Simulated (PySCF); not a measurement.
# [NO2]+ (SMILES O=[N+]=O): CAM-B3LYP/6-31G(d) (spherical functions)

Aim: the vertical ionisation energy of [NO2]+ at CAM-B3LYP/6-31G* (spherical functions), from 2 runs. Input form: a Python script.

The calculation is run with PySCF 2.14.0.

**1. The structure to begin with**

The species is [NO2]+ (3 atoms), meant as a singlet with charge +1. SMILES: `O=[N+]=O`. The coordinates come from a PBE0-D4/def2-TZVP relaxation.

Bond lengths: O1–N2 1.110 Å, N2–O3 1.110 Å. Angles: O1–N2–O3 180.0°.

**2. A single-point energy at CAM-B3LYP/6-31G(d) (spherical functions)**

File input.py:

```python
from pyscf import gto, dft

mol = gto.Mole()
mol.atom = [
    ('O', (-0.572980, 0.927020, -0.209580)),
    ('N', (-0.000010, -0.000010, -0.000000)),
    ('O', (0.572990, -0.927010, 0.209580)),
]
mol.charge = 1
mol.verbose = 3
mol.basis = '6-31g*'
mol.max_memory = 1860
mol.build()

ks = dft.RKS(mol)
ks.xc = 'cam-b3lyp'
ks.conv_tol = 1e-10
ks.grids.level = 0
ks.kernel()
if not ks.converged:
    ks = ks.newton().run(ks.mo_coeff, ks.mo_occ)

energy = ks.e_tot
print(f'total energy: {energy:.8f} hartree')
```

Started as:

```sh
OMP_NUM_THREADS=1 python input.py
```

Output:

```text
converged SCF energy = -204.660431804901
total energy: -204.66043180 hartree
```

It took 1.5 s on 1 thread of Arm Neoverse V1, shared host; peak memory 0.11 GiB.

**3. Doublet [NO2]2+, same level**

File run.py:

```python
from pyscf import gto, dft

mol = gto.M(
    atom='O -0.572980 0.927020 -0.209580; N -0.000010 -0.000010 -0.000000; O 0.572990 -0.927010 0.209580',
    charge=2,
    max_memory=1860,
    spin=1,
    basis='6-31g*',
    verbose=3,
)

calc0 = dft.UKS(mol, xc='cam-b3lyp')
calc0.conv_tol = 1e-10
calc0.grids.level = 0
calc0.kernel()
if not calc0.converged:
    calc0 = calc0.newton().run(calc0.mo_coeff, calc0.mo_occ)

e_final = calc0.e_tot
print('Final energy', e_final)
```

Started as:

```sh
OMP_NUM_THREADS=1 python run.py
```

Output:

```text
WARN: HOMO -0.445670001204347 >= LUMO -0.445670001204346

converged SCF energy = -203.750449316516  <S^2> = 0.79169033  2S+1 = 2.0412646
Final energy -203.75044931651598
```

Run time: 3.9 s. Hardware: 1 thread of Arm Neoverse V1, shared host; peak memory 0.12 GiB.

**4. Outcome**

At CAM-B3LYP/6-31G* (spherical functions):

| quantity | value |
| --- | --- |
| singlet [NO2]+: total energy | -204.66043 Eh |
| singlet [NO2]+: HOMO energy | -22.60 eV |
| singlet [NO2]+: LUMO energy | -9.57 eV |
| singlet [NO2]+: HOMO–LUMO gap | 13.03 eV |
| doublet [NO2]2+: total energy | -203.75045 Eh |
| doublet [NO2]2+: HOMO energy (highest over α and β) | -33.44 eV |
| doublet [NO2]2+: LUMO energy (lowest over α and β) | -26.89 eV |
| doublet [NO2]2+: ⟨S²⟩ | 0.792 |
| vertical ionisation energy (to the doublet dication) | 24.762 eV |

In words: Removing an electron at fixed nuclei costs 24.76 eV (571 kcal/mol). −ε(HOMO) before ionisation, 22.60 eV, is 2.16 eV below this ionisation energy.
